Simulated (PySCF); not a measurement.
Gas-phase reaction: HBO2 + 2 BF2OH ⇌ 3 H + 3 BOF + FO

Energies from PySCF, thermal terms from the rigid-rotor harmonic-oscillator model, ideal gas at 1 bar. † marks an energy on the PBE0/def2-TZVP geometry and frequencies; other levels use their own. CCSD(T) freezes the core. 6-31G* has spherical d functions here. Open shells (unrestricted): H (multiplicity 2), FO (multiplicity 2, electronic degeneracy 4); the rest are closed-shell singlets. Spin-orbit splitting is ignored; it lowers the true energy and changes the entropy of FO. B3LYP is the form with VWN-RPA correlation. BF2OH: computed as isolated molecules; such fragments, hydroxides, amides, oligomers or adducts are transient or little studied in the gas. CCSD(T) isn't extrapolated to the basis-set limit; its ΔH°(298 K) is 1697.7 kJ in def2-SVP and 1747.7 kJ in def2-TZVPP. The harmonic model lacks anharmonicity and excited electronic states, which grow with temperature; levels with a mode under 35 cm⁻¹ are left out. Internal rotation in BF2OH is treated as a harmonic vibration of one conformer, which makes the entropy rough.

```
level              ΔE electronic, kJ  ΔH°(298 K), kJ  ΔS°(298 K), J/K  ΔG°(1400 K), kJ
-----------------  -----------------  --------------  ---------------  ---------------
B3LYP/6-31G*                    1750            1670              448             1006
B3LYP/def2-TZVP†                1783            1702              447             1042
BLYP/def2-TZVP†                 1704            1623              447              963
CCSD(T)/def2-SVP†               1778            1698              447             1037
M06-2X/def2-TZVP†               1853            1772              447             1112
PBE/def2-SVP                    1751            1673              447             1012
PBE0/def2-QZVP†                 1809            1728              447             1068
PBE0/def2-SVP†                  1818            1738              447             1077
```
ΔH° is lowest at BLYP/def2-TZVP† and highest at M06-2X/def2-TZVP†. No reference value is set beside these.
